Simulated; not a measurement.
## Pulling the pair apart

The pair of NH3 (SMILES N, atoms 1–4) and C2H4O (SMILES CC=O, atoms 5–11), both closed shells, in one local arrangement (a lower one may exist), relaxed at PBE0-D4/def2-TZVP:

```xyz
11
angstrom
N 0.0618 -0.1346 -1.9557
H -0.7230 0.0898 -2.5553
H 0.5048 0.7409 -1.7012
H 0.7271 -0.6486 -2.5205
C -0.6937 -0.0851 1.4437
C 0.7147 0.1250 0.9996
O 1.2299 1.1983 0.8303
H -1.2151 -0.6408 0.6591
H -1.1909 0.8662 1.6288
H -0.7080 -0.7036 2.3465
H 1.2924 -0.8074 0.8249
```

C2H4O is shifted rigidly along the line between the mean atom positions of the two fragments (negative: closer). Counterpoise interaction energies in kJ/mol. Basis: def2-TZVPPD; cores frozen in the correlated methods. B3LYP uses VWN-RPA correlation.

| shift (Å) | PBE-D4 | B3LYP-D4 | MP2 |
| --- | --- | --- | --- |
| -0.30 | -10.4 | -9.6 | -8.3 |
| -0.15 | -13.7 | -13.3 | -11.9 |
| 0.00 | -14.8 | -14.5 | -13.2 |
| 0.15 | -14.6 | -14.3 | -13.1 |
| 0.36 | -13.3 | -12.9 | -12.0 |
| 0.76 | -10.0 | -9.4 | -9.0 |
| 1.52 | -5.1 | -4.7 | -4.6 |
| 3.04 | -1.5 | -1.5 | -1.5 |

What does CCSD(T) give at these shifts? (To be estimated.)

The calculation gives: -7.8, -11.6, -13.0, -13.1, -12.0, -9.0, -4.6, -1.4 kJ/mol. For zero shift, CCSD(T) at an estimated basis limit (MP2 extrapolated from triple and quadruple zeta, plus CCSD(T) − MP2 in triple zeta) gives -14.3 kJ/mol. These are counterpoise interaction energies, counted from the two frozen fragments.

T1 diagnostic: at most 0.014.

For scale, one of the runs: CCSD(T)/def2-TZVPPD, 270 basis functions, launched by `dft run in.yaml --threads 4 --pin off --events-out ev --progress --plain --max-ram 9574MiB`. Time: 4.2 min of wall clock on 4 CPU threads of an Arm Neoverse N1; the host was shared. Peak host memory: 7.3 GiB.
